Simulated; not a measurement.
Input for the program: RO-CCSD(T)/cc-pVDZ on NH2 (SMILES [NH2]), 2S+1 = 2, a point of a bond scan (R = 1.028 Å).

Input:
```yaml
crystal:
  periodic: [false, false, false]
  atoms:
    - {symbol: N, position_ang: [-0.00062152, 0.14186962, 0.00000000]}
    - {symbol: H, position_ang: [-0.80403705, -0.50007560, 0.00000000]}
    - {symbol: H, position_ang: [0.80838769, -0.49301171, 0.00000000]}
basis:
  gaussian:
    orbitals: cc-pVDZ
    pivot_positions_ang: [[-0.00062152, 0.14186962, 0.00000000], [-0.80403705, -0.50007560, 0.00000000], [0.80838769, -0.49301171, 0.00000000]]
magnetization: {spin_polarized: false, initial_magnetization: 1}
correlation: {method: ccsd_t, electrons: outside_noble_gas}
scf: {omitted_lower_state_checks: [cluster_reference]}
output: {orbitals: {seedname: ./end}}
```

The head of its log:

```
WARN dft: RAYON_NUM_THREADS=1 ignored (pool sized by the plan → 1); use --threads N
Functional definition: HF
these checks for a lower state are left out or cut short: cluster_reference
integrals: 0.00 GiB planned
261 factors; integrals over basis functions are off by at most 3.1e-4 eV
mean field: 0.04 GiB planned
mean field evaluation 1: about -1511.4186 eV, gradient 1.4e1 eV
mean field evaluation 2: about -1511.4186 eV, gradient 1.4e1 eV
mean field evaluation 4: about -1511.9329 eV, gradient 1.4e0 eV
mean field evaluation 8: about -1511.9388 eV, gradient 2.9e-3 eV
mean field -1511.93879127 eV, -55.5627257504 hartree, gradient 2.4e-6 eV, S^2 0.750000; 0 other end points of the search recorded, 0 dependent functions left out
1 core orbitals not correlated
reference -1511.93879127 eV, -55.5627257504 hartree; 4, 3 occupied and 19, 20 virtual orbitals, 261 factors
```

Problem. Predict the final total energy.

Solution. -55.7327 hartree (reference determinant -55.5627, T1 diagnostic 0.013).
